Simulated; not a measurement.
Input for the program: R-CCSD(T)/aug-cc-pV(D+d)Z on CH3F (SMILES CF) with ghost functions, monomers drawn apart or pushed together. Files ending in .json are basis or fitting sets from the Basis Set Exchange.

Input:
```yaml
crystal:
  periodic: [false, false, false]
  atoms:
    - {symbol: C, position_ang: [-0.14707147, -0.13374257, 0.50805806]}
    - {symbol: F, position_ang: [1.00170528, 0.15184835, 1.23919335]}
    - {symbol: H, position_ang: [-0.85898524, 0.68063974, 0.64403327]}
    - {symbol: H, position_ang: [0.12510908, -0.22828369, -0.54367246]}
    - {symbol: H, position_ang: [-0.57109689, -1.06838944, 0.87567335]}
basis:
  gaussian:
    orbitals: aug-cc-pV_D+d_Z.json
    ghost_atoms:
      - {symbol: C, position_ang: [-0.88619813, -0.15785382, 7.32373050]}
      - {symbol: Si, position_ang: [-0.22588169, -0.03630442, 5.56948685]}
      - {symbol: H, position_ang: [-0.80088848, 0.80044881, 7.83972506]}
      - {symbol: H, position_ang: [-0.32942309, -0.89995993, 7.89918766]}
      - {symbol: H, position_ang: [-1.93825007, -0.44945939, 7.32705081]}
      - {symbol: H, position_ang: [-1.00248725, 0.97040672, 4.80588301]}
      - {symbol: H, position_ang: [-0.36056841, -1.34617329, 4.88710652]}
      - {symbol: H, position_ang: [1.20043491, 0.35939159, 5.58141487]}
magnetization: {spin_polarized: false}
correlation: {method: ccsd_t, electrons: outside_noble_gas}
scf: {lower_state_search: off}
```

It printed:

```
WARN dft: RAYON_NUM_THREADS=1 ignored (pool sized by the plan → 1); use --threads N
Functional definition: HF
these checks for a lower state are left out or cut short: stability, starts, cluster_reference, orbital_swaps, neighbouring_geometries, increment
integrals: 0.62 GiB planned
1498 factors; integrals over basis functions are off by at most 1.5e-3 eV
mean field: 0.42 GiB planned
mean field evaluation 1: about -3783.0155 eV, gradient 2.0e1 eV
mean field evaluation 2: about -3783.0159 eV, gradient 2.0e1 eV
mean field evaluation 4: about -3783.9329 eV, gradient 2.4e0 eV
mean field evaluation 8: about -3783.9470 eV, gradient 3.3e-5 eV
mean field -3783.94698774 eV, -139.0574869480 hartree, gradient 1.2e-6 eV, S^2 0.000000; 0 other end points of the search recorded, 0 dependent functions left out
2 core orbitals not correlated
reference -3783.94698774 eV, -139.0574869480 hartree; 7, 7 occupied and 173, 173 virtual orbitals, 1498 factors
second order -9.78605463 eV of doubles, -0.00000000 eV of singles
coupled cluster: 1.96 GiB planned
cycle   1  -10.04779609 eV  change   -2.6e-1 eV  update   7.0e-2
cycle   2  -10.28256755 eV  change   -2.3e-1 eV  update   2.0e-2
cycle   3  -10.34579595 eV  change   -6.3e-2 eV  update   9.5e-3
cycle   4  -10.34361211 eV  change    2.2e-3 eV  update   1.6e-3
cycle   5  -10.34309230 eV  change    5.2e-4 eV  update   5.9e-4
cycle   6  -10.34335788 eV  change   -2.7e-4 eV  update   1.6e-4
cycle   7  -10.34336548 eV  change   -7.6e-6 eV  update   4.9e-5
cycle   8  -10.34334715 eV  change    1.8e-5 eV  update   1.6e-5
cycle   9  -10.34334863 eV  change   -1.5e-6 eV  update   4.9e-6
perturbative correction -0.25273845 eV, -0.0092879666 hartree
Total energy: -3794.54307482 eV, -139.4468859658 hartree
Checks for a lower state left out: stability, starts, cluster_reference, orbital_swaps, neighbouring_geometries, increment
```

Self-consistency was reached.

Cost: around 15 core-seconds (rough).
